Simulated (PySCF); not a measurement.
Ionisation and electron attachment of 1-buten-3-yne

System: 1-buten-3-yne, `C#CC=C` (C4H4). Non-hydrogen atoms are numbered in `[CH:1]#[C:2][CH:3]=[CH2:4]`.

These are calculated values, ωB97X-D3(BJ)/ma-def2-TZVP in PySCF (grid level 2) at geometries from PBE0-D3(BJ)/ma-def2-SVP. The prefix ma- adds one diffuse s and one diffuse p function on all atoms but H. ωB97X-D3(BJ) is ωB97X-V with D3(BJ) in place of VV10. Thermal corrections: PBE0-D3(BJ)/ma-def2-SVP frequencies, unscaled, ideal gas at 298.15 K and 1 bar, quasi-RRHO entropy.

Frontier levels of the parent: HOMO -9.46 eV, LUMO 0.90 eV.

Oxidation to the radical cation:
```
Vertical ionisation energy (electronic)              : 9.44 eV
Adiabatic ionisation energy (with zero-point energy) : 9.32 eV
Adiabatic, electronic part                           : 9.35 eV
Vertical gap at the product's structure              : 9.14 eV
Inner reorganisation energy (four-point)             : 306 meV
Relaxation of product / of parent                    : 96 / 211 meV
⟨S²⟩ of the product                                  : 0.789
Largest spin populations                             : C1 0.48, C4 0.47, C3 0.08
Largest changes of atomic charge                     : C1 0.29, C4 0.23, C2 0.11, C3 0.10
Distances that move most (Å)                         : C3–C4 1.342 → 1.391; C2–C3 1.423 → 1.378; C1–C2 1.215 → 1.236; C1–H 1.075 → 1.085
Potential in DMSO                                    : 6.91 V absolute, 2.38 V against Fc+/Fc computed at 4.53 V (solvation -15 → -245 kJ/mol)
```

Reduction to the radical anion:
- Vertical electron affinity (electronic): -0.80 eV
- Adiabatic electron affinity (with zero-point energy): -0.41 eV
- Adiabatic, electronic part: -0.54 eV
- Vertical gap at the product's structure: 0.30 eV
- ⟨S²⟩ of the product: 0.773
- Largest spin populations: C4 0.54, C1 0.30, C2 0.10
- Largest changes of atomic charge: C1 -0.32, C4 -0.26, C3 -0.11, H (on C1) -0.09
- Distances that move most (Å): C3–C4 1.342 → 1.407; C1–C2 1.215 → 1.269; C2–C3 1.423 → 1.379; C1–H 1.075 → 1.096
- Potential in DMSO: 1.94 V absolute, -2.59 V against Fc+/Fc computed at 4.53 V (solvation -15 → -240 kJ/mol)

Solvents are IEF-PCM continua (electrostatics only, gas-phase structures); absolute potentials refer to an electron at rest in vacuum. Fc+/Fc in DMSO, 4.53 V, is ωB97X-D3(BJ)/ma-def2-TZVP on PBE0-D3(BJ)/def2-SVP structures with GFN2-xTB thermal terms. Benchmark calculations put it near 5.0 V in acetonitrile and DMSO, so it is about 0.5 V low, and the value against it can read up to that much too high.

Measured values (NIST Chemistry WebBook, evaluated or the median of agreeing entries): vertical ionisation energy 9.64 eV (computed 9.44, difference -0.20); adiabatic ionisation energy 9.58 eV (computed 9.32, difference -0.26).

Note: the gas-phase radical anion comes out unbound at this level, so its gas-phase values hang on the basis; a negative vertical affinity means that the electron isn't bound at that structure, so the value and what is derived from it hang on the basis.

Run with `OMP_NUM_THREADS=1 python redox_run.py task.json out` on 1 thread of Arm Neoverse V1, a shared host. Structures, frequencies and single points: 6.6 min of wall time.
